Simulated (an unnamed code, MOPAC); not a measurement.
Molecule: C₂H₆NO (charge +1, singlet). SMILES: CC(N)=[OH+]
Structure (B3LYP-D3(BJ)/def2-TZVP (unnamed code) minimum search):
```xyz
10

O      0.3320     1.2633     0.2216
C      0.0469     0.0170     0.0019
N      0.9676    -0.8878    -0.1870
C     -1.3946    -0.3100    -0.0203
H      0.7060    -1.8497    -0.3555
H     -1.8785     0.2934    -0.7915
H     -1.5731    -1.3651    -0.2080
H     -1.8335    -0.0217     0.9375
H      1.9589    -0.6816    -0.1751
H      1.2772     1.4907     0.2385
```
Charge +1, spin multiplicity 1.

Unscaled harmonic wavenumbers (cm⁻¹) in rising order, each level at its own minimum reached from this structure; the order of modes can differ between levels, and a negative number is imaginary. B3LYP-D3(BJ)/def2-TZVP (unnamed code): 98, 439, 531, 537, 546, 665, 711, 891, 1039, 1070, 1089, 1192, 1403, 1455, 1460, 1544, 1604, 1716, 3053, 3111, 3165, 3524, 3630, 3702.

AM1 (MOPAC): -32, 446, 497, 524, 526, 596, 798, 1030, 1062, 1064, 1139, 1319, 1337, 1366, 1404, 1620, 1672, 1828, 2998, 3035, 3118, 3311, 3374, 3413. Zero-point energy 53.6 against 54.6 kcal/mol; where all levels lie over 400 cm⁻¹, the wavenumbers are on average 0.999 times those of B3LYP-D3(BJ)/def2-TZVP. This level finds the structure a saddle point. The zero-point energy leaves imaginary modes out.

PM3 (MOPAC): 55, 427, 428, 491, 531, 603, 645, 963, 995, 997, 1034, 1260, 1325, 1351, 1383, 1532, 1567, 1705, 3029, 3058, 3138, 3430, 3482, 3795. Zero-point energy 53.2 against 54.6 kcal/mol; where all levels lie over 400 cm⁻¹, the wavenumbers are on average 0.964 times those of B3LYP-D3(BJ)/def2-TZVP.
